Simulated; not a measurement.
System: cubic perovskite KNbO₃ (cubic high-temperature phase). Method: HSE06 (PAW).

Numerical settings: plane-wave cutoff 460 eV, 6×6×6 k mesh, Fermi–Dirac smearing 0.01 eV, no spin polarisation, scalar-relativistic PAW data made under PBE.

Pressure at four volumes; x = ln(V/12.592 Å³). One pressure is withheld.

```json
[
 {"V (Å³/atom)": "11.963", "x": "-0.0512", "P (GPa)": "12.14"},
 {"V (Å³/atom)": "12.592", "x": "0.0000", "P (GPa)": "0.44"},
 {"V (Å³/atom)": "12.795", "x": "0.0160", "P (GPa)": "-2.70"},
 {"V (Å³/atom)": "13.222", "x": "0.0488", "P (GPa)": "?"}
]
```

Task: Pass a parabola P(x) through the three rows shown, estimate the bulk modulus and its pressure derivative near zero pressure, and predict the withheld pressure.

Result: Slopes between the rows: (0.44 − (12.14))/(0.0000 − (-0.0512)) = -228.52 and (-2.70 − (0.44))/(0.0160 − (0.0000)) = -196.25 GPa. Their difference over the span 0.0672 is c = 32.27/0.0672 = 480.2 GPa, so P(x) = 12.14 + (-228.52)(x − (-0.0512)) + 480.2 (x − (-0.0512))(x − (0.0000)). At the middle row B = −dP/dx = −[-228.52 + 480.2 × 0.0512] = 203.9 GPa, and B′ = dB/dP = 2c/B = 4.7. At x = 0.0488 the parabola gives -8.37 GPa; the run gives -8.50 GPa. The Birch–Murnaghan fit to the energies at all volumes has B0 = 202 GPa and B′ = 4.4.

Note: the relaxation could not lower the start's symmetry, so the cell can be a saddle point above a distorted one.
